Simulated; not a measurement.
Born–Oppenheimer molecular dynamics of C$_{3}$H$_{5}$NS (10 atoms, charge 0, multiplicity 1). It starts at the highest image of a converged band. Of that band: The profile has 2 maxima (images 1, 4) with wells between them (image 2): this band takes more than one step, which may be the mechanism or a detour left from its start path. Neighbouring images differ by up to 1.9 eV, so the band resolves the path poorly. A vibrational analysis at the climbing image gives one clearly imaginary mode, 961i cm⁻¹: a first-order saddle point.

Method: UKS PBE0/def2-SVP.

```
ensemble                      : NVE (velocity Verlet)
time step                     : 0.5 fs
steps asked                   : 200
starting velocities drawn for : 100 K
seed                          : 7842
```

First frame:

```xyz
10
Properties=species:S:1:pos:R:3
N -1.650 0.180 0.199
C -0.286 0.032 0.179
C 0.496 -1.060 0.591
S 2.005 -0.294 0.225
C 0.690 0.943 -0.274
H -2.191 -0.666 0.072
H -2.010 0.961 -0.333
H 0.322 -2.135 0.634
H 0.850 2.008 -0.101
H 1.857 -0.020 -1.190
```

(1) What does the run give?

(2) What happens to the structure?

(3) How do temperature and energy run in time?

Results:

(1) All steps were run.

```
steps done                                               : 200
time covered                                             : 100 fs
mean temperature over the second half                    : 237 K
spread of the potential energy over the second half      : 6.4 meV per atom
mean potential energy of the second half above the start : -14.1 meV per atom
```

The conserved energy stayed within 0.14 meV per atom of its start (net change 0.08 meV per atom), so the integration is sound. The kinetic energy rose, since the run started high on the potential surface and went downhill. A run of 0.1 ps of so small a system gives no equilibrium averages. The orbitals stay closed-shell, which can raise the energy where a bond breaks towards radicals; this wasn't checked here.

(2) Between its relaxed ends the band would form S4–H10 and break C5–H10. These pairs go: S4–H10 1.45 → 1.37 Å, C5–H10 1.77 → 2.57 Å. In the last frame they stand as after the step (other bonds may differ from the relaxed reactants and products). It ends as one piece, C3H5NS. Pairs count as bonded within 1.25 times the sum of covalent radii (0.12 Å more for H–H). The details hang on the random start.

(3) 
```
time (fs)  T (K)  potential energy less start (eV)  conserved less start (meV/atom)
      0.0    100                             0.000                             0.00
      3.0     49                             0.054                             0.12
      6.0     57                             0.046                             0.07
      9.0     77                             0.024                             0.03
     12.0     64                             0.038                             0.12
     15.0    132                            -0.033                             0.04
     18.0    178                            -0.080                             0.06
     21.0    241                            -0.145                             0.06
     24.0    269                            -0.174                             0.05
     27.0    259                            -0.164                             0.05
     30.0    233                            -0.136                             0.07
     33.0    194                            -0.096                             0.09
     36.0    219                            -0.122                             0.02
     39.0    211                            -0.113                             0.10
     42.0    250                            -0.155                             0.03
     45.0    225                            -0.129                             0.03
     48.0    168                            -0.069                             0.12
     51.0    234                            -0.139                             0.02
     54.0    273                            -0.178                             0.08
     57.0    324                            -0.231                             0.06
     60.0    297                            -0.203                             0.04
     63.0    199                            -0.101                             0.07
     66.0    126                            -0.026                             0.07
     69.0    111                            -0.011                             0.08
     72.0    186                            -0.088                             0.05
     75.0    248                            -0.152                             0.09
     78.0    314                            -0.221                             0.03
     81.0    296                            -0.202                             0.07
     84.0    244                            -0.148                             0.07
     87.0    211                            -0.114                             0.04
     90.0    181                            -0.082                             0.11
     93.0    241                            -0.146                             0.04
     96.0    271                            -0.177                             0.07
     99.0    281                            -0.187                             0.07
```

Time of the run: 6.2 min on 2 threads of Intel(R) Xeon(R) 6975P-C (Granite Rapids), with other jobs on the host, peak memory 0.31 GiB.
